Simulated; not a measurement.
The input, for the program:

```yaml
crystal:
  periodic: [false, false, false]
  atoms:
    - {symbol: Si, position_ang: [0.000000, 0.000000, 2.159500]}
    - {symbol: P, position_ang: [0.000000, 0.000000, 0.000000]}
    - {symbol: Si, position_ang: [0.000000, 0.000000, -2.159500]}
basis:
  gaussian: {orbitals: def2-TZVPP}
total_charge: 1
magnetization: {spin_polarized: false, initial_magnetization: 4}
correlation: {method: fci, electrons: all}
scf: {lower_state_search: off}
output: {forces: true}
```

```sh
$ dft run in.yaml --threads 1 --pin off --events-out ev --progress --plain --max-ram 2393MiB
```

Problem. What does the program do with this input?

Solution. Out of memory. The input was made wrong on purpose (too large for memory), so the run isn't a sound calculation of what was asked.
```
these checks for a lower state are left out or cut short: starts, cluster_reference, orbital_swaps, neighbouring_geometries, increment
1405 factors; integrals over basis functions are off by at most 1.8e-7 eV
mean field evaluation 1: about -24982.6805 eV, gradient 1.4e1 eV
mean field evaluation 2: about -24983.0236 eV, gradient 1.4e1 eV
mean field evaluation 4: about -24983.9414 eV, gradient 1.3e0 eV
mean field evaluation 8: about -24983.9604 eV, gradient 1.1e-1 eV
mean field evaluation 16: about -24983.9606 eV, gradient 2.5e-3 eV
mean field evaluation 32: about -24984.0404 eV, gradient 8.1e-1 eV
mean field evaluation 64: about -24984.9119 eV, gradient 3.1e-3 eV
mean field -24984.91185728 eV, -918.1785753734 hartree, gradient 8.6e-6 eV, S^2 6.000000; 3 other end points of the search recorded, 0 dependent functions left out
reference -24983.96063094 eV, -918.1436184502 hartree; 23, 19 occupied and 103, 107 virtual orbitals, 1405 factors
Error: with the densities for the forces the run needs 20.15 GiB of the host's memory, and 2.33 GiB are given
refused for memory
```

The run behind this (3 atoms in its input) lasted 11 s of wall time on one thread of Arm Neoverse V2. The machine was shared, so the time is rough. The program was a development build.
